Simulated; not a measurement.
Input file:

```yaml
crystal:
  periodic: [false, false, false]
  atoms:
    - {symbol: N, position_ang: [0.000000, -0.120105, 0.736487]}
    - {symbol: C, position_ang: [0.000000, 0.045249, -0.683644]}
    - {symbol: H, position_ang: [0.000000, 0.819260, 1.145797]}
    - {symbol: H, position_ang: [0.000000, -0.923448, -1.186229]}
    - {symbol: H, position_ang: [0.877260, 0.617008, -1.023851]}
    - {symbol: H, position_ang: [-0.877260, 0.617008, -1.023851]}
basis:
  gaussian: {orbitals: cc-pVDZ}
total_charge: 1
magnetization: {spin_polarized: true, initial_magnetization: 2}
hamiltonian: {xc: hf}
output: {orbitals: {seedname: orbitals}}
```

```sh
$ dft run in.yaml --threads 1 --pin off --events-out ev --progress --plain --max-ram 2393MiB
```

The program prints:

```
439 factors; integrals over basis functions are off by at most 1.1e-3 eV
mean field evaluation 1: about -2561.8070 eV, gradient 1.9e1 eV
mean field evaluation 2: about -2561.8080 eV, gradient 1.9e1 eV
mean field evaluation 4: about -2564.7360 eV, gradient 3.4e0 eV
mean field evaluation 8: about -2565.0737 eV, gradient 1.6e-1 eV
mean field -2565.07433800 eV, -94.2647432516 hartree, gradient 1.4e-5 eV, S^2 2.019166; 0 other end points of the search recorded, 0 dependent functions left out
reference -2565.07433800 eV, -94.2647432516 hartree; 9, 7 occupied and 39, 41 virtual orbitals, 439 factors
Total energy: -2565.07433800 eV, -94.2647432516 hartree
```

Ran on 1 thread of Arm Neoverse V1, shared host: 0.24 s wall, 0.07 GiB peak host memory.
